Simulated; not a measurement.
# Two structures, one formula

The two ends of one reaction step of CH$_{4}$FNOS, closed shell (PBE0-D4/def2-TZVP).

A:

```
9
angstrom
H -1.4048 0.3351 1.0757
N -0.1068 0.9362 0.5380
C 0.4265 0.0764 -0.2373
S 1.9392 0.3283 -1.0887
O -0.1342 -1.0960 -0.4623
H -0.9715 -1.1315 0.0610
F -2.0906 -0.3791 1.1611
H 0.4033 1.8019 0.6420
H 1.9388 -0.8714 -1.6896
```

B:

```
9
angstrom
H -0.9389 0.7684 0.9925
N -0.0639 0.9459 0.5163
C 0.4179 -0.0176 -0.2781
S 1.9564 0.3925 -1.0689
O -0.1338 -1.0929 -0.4593
H -1.4805 -1.1429 0.3841
F -2.1930 -0.8849 0.9722
H 0.4141 1.8188 0.6426
H 2.0218 -0.7872 -1.7015
```

Computed with an electronic-structure code (basis: def2-TZVPP); correlated methods freeze the cores. B3LYP uses VWN-RPA correlation.

**Question.** Which structure is lower at CCSD(T), and by how much? (To be estimated.)

**Answer.** The calculation gives: B, by 12.12 kcal/mol (electronic energy, against the other). By their contacts, A is a complex of CH₃NOS ([NH][C]([OH])[SH]) + HF and B is a complex of CH₃NOS ([NH2][C]([O])[SH]) + HF.

All methods give the same order:

```
      method  E(B) − E(A) (kcal/mol)
       SPW92                   -9.51
      PBE-D4                  -11.98
     BLYP-D4                  -12.81
   r2SCAN-D4                  -12.67
      B97M-V                  -13.40
     PBE0-D4                  -12.56
    B3LYP-D4                  -13.17
  r2SCAN0-D4                  -12.94
    BHLYP-D4                  -13.90
CAM-B3LYP-D4                  -12.90
     wB97X-V                  -13.07
     wB97M-V                  -12.56
      B2PLYP                  -13.23
    PBE-QIDH                  -12.86
  RPA on PBE                  -11.98
          HF                  -16.47
         MP2                  -12.50
        CCSD                  -12.65
     CCSD(T)                  -12.12
```

The T1 diagnostic stays at or below 0.015.

Labels in which every atom is bracketed show which atoms are joined, not bond orders.

For scale, one of the runs: CCSD(T)/def2-TZVPP, 222 basis functions, launched by `dft run in.yaml --threads 4 --pin off --events-out ev --progress --plain --max-ram 9574MiB`. Hardware: 4 CPU threads of an Arm Neoverse V1, shared host. Wall time 2.1 min; peak host memory 3.7 GiB.
